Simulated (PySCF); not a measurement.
# SiH4S (Si(SH)H3): CCSDT/STO-6G

What is the vertical ionisation energy of SiH4S (Si(SH)H3) at CCSDT/STO-6G? The job is set up through a Python script.

The results are computed with PySCF 2.14.0.

5 further runs of the same task are left out: 5 set aside as unsound or not needed.

### 1 Starting point

SiH4S has 6 atoms, charge 0, and is taken as a singlet. SMILES: `[H][Si]([H])([H])S`. Geometry: relaxed at GFN2-xTB.

Bond lengths: Si1–S2 2.147 Å, S2–H3 1.325 Å, Si1–H4 1.452 Å, Si1–H5 1.457 Å, Si1–H6 1.458 Å. Angles: Si1–S2–H3 97.0°, S2–Si1–H4 103.2°, S2–Si1–H5 107.7°, S2–Si1–H6 107.7°, H4–Si1–H5 113.2°, H4–Si1–H6 113.1°, H5–Si1–H6 111.3°.

### 2 A single-point energy at CCSDT/STO-6G

calc.py reads:

```python
# Si(SH)H3
from pyscf import gto, cc

molecule = gto.Mole()
molecule.atom = '''
Si     0.380232    -0.027477    -1.029107
S      0.479461     0.037454     3.026340
H     -1.997081     0.113213     3.392512
H      3.034919    -0.039098    -1.719556
H     -0.950967     2.231011    -1.871131
H     -0.946564    -2.315103    -1.799057
'''
molecule.basis = 'sto-6g'
molecule.verbose = 3
molecule.unit = 'bohr'
molecule.max_memory = 1860
molecule.build()

mf = molecule.RHF()
mf.conv_tol = 1e-10
mf.kernel()
if not mf.converged:
    mf = mf.newton().run(mf.mo_coeff, mf.mo_occ)

mycc = cc.CCSDT(mf, frozen=10)
mycc.kernel()
e_tot = mycc.e_tot
print('Final energy', e_tot)
```

The run is started by

```sh
OMP_NUM_THREADS=1 python calc.py
```

Standard output:

```text
converged SCF energy = -686.403033936344
_make_eris_incore_RCCSDT

WARN: A large `blksize` is being used, which may cause large memory consumption
      for storing contraction intermediates. If memory is sufficient, consider using
      `pyscf.cc.rccsdt_highm.RCCSDT` instead.

RCCSDT converged
E(RCCSDT) = -686.4947742494909   E_corr = -0.09174031314712856
E_corr(same-spin) = -0.00234822742241728
E_corr(oppo-spin) = -0.0893920857247113
Final energy -686.4947742494909
```

Run time: 1.4 s. Hardware: 1 thread of Arm Neoverse V1, shared host; peak memory 0.12 GiB.

### 3 The doublet cation at the same level

calc.py reads:

```python
from pyscf import gto, cc

mol = gto.Mole()
mol.atom = [
    ('Si', (0.201210, -0.014540, -0.544580)),
    ('S', (0.253720, 0.019820, 1.601470)),
    ('H', (-1.056810, 0.059910, 1.795240)),
    ('H', (1.606010, -0.020690, -0.909950)),
    ('H', (-0.503230, 1.180600, -0.990160)),
    ('H', (-0.500900, -1.225100, -0.952020)),
]
mol.spin = 1
mol.charge = 1
mol.verbose = 4
mol.basis = 'sto-6g'
mol.max_memory = 1860
mol.build()

mf = mol.UHF()
mf.conv_tol = 1e-10
mf.kernel()
if not mf.converged:
    mf = mf.newton().run(mf.mo_coeff, mf.mo_occ)

mycc = cc.CCSDT(mf, frozen=10)
mycc.kernel()
energy = mycc.e_tot
print(f'total energy: {energy:.8f} hartree')
```

The run is started by

```sh
OMP_NUM_THREADS=1 python calc.py
```

Standard output:

```text
PySCF version 2.14.0

[... 86 lines left out ...]
converged SCF energy = -686.193174624586  <S^2> = 0.75649993  2S+1 = 2.0064894
[... 17 lines left out ...]
WARN: A large `blksize_v_aaa` is being used, which may cause large memory consumption
[... 3 lines left out ...]
WARN: A large `blksize_v_aab` is being used, which may cause large memory consumption
[... 10 lines left out ...]
Init t2, MP2 energy = -0.0595179589114398
[... 16 lines left out ...]
UCCSDT converged
[... 3 lines left out ...]
total energy: -686.28240905 hartree
```

Wall time 2.2 s (1 thread of Arm Neoverse V1, shared host); peak memory 0.12 GiB.

### 4 What came out

At CCSDT/STO-6G, 10 core orbitals frozen:

| quantity | value |
| --- | --- |
| singlet SiH4S: total energy | -686.49477 Eh |
| singlet SiH4S: dipole moment (Hartree–Fock density) | 1.52 D |
| singlet SiH4S: HOMO energy (Hartree–Fock orbitals) | -6.97 eV |
| singlet SiH4S: LUMO energy (Hartree–Fock orbitals) | 11.17 eV |
| singlet SiH4S: HOMO–LUMO gap (Hartree–Fock orbitals) | 18.14 eV |
| singlet SiH4S: correlation energy (10 core orbitals frozen) | -91.7 mEh |
| singlet SiH4S: T1 diagnostic | 0.005 |
| doublet cation: total energy | -686.28241 Eh |
| doublet cation: HOMO energy (Hartree–Fock orbitals) (highest over α and β) | -17.64 eV |
| doublet cation: LUMO energy (Hartree–Fock orbitals) (lowest over α and β) | -4.47 eV |
| doublet cation: correlation energy (10 core orbitals frozen) | -89.2 mEh |
| doublet cation: ⟨S²⟩ of the reference determinant | 0.756 |
| doublet cation: T1 diagnostic | 0.010 |
| vertical ionisation energy (to the doublet cation) | 5.779 eV |

Removing an electron at fixed nuclei costs 5.78 eV (558 kJ/mol). In a minimal basis such a difference can be off by several eV, whatever the method. Mulliken charges (singlet SiH4S) of the mean-field density run from -0.16 on H6 to +0.62 on Si1; they depend strongly on the basis.
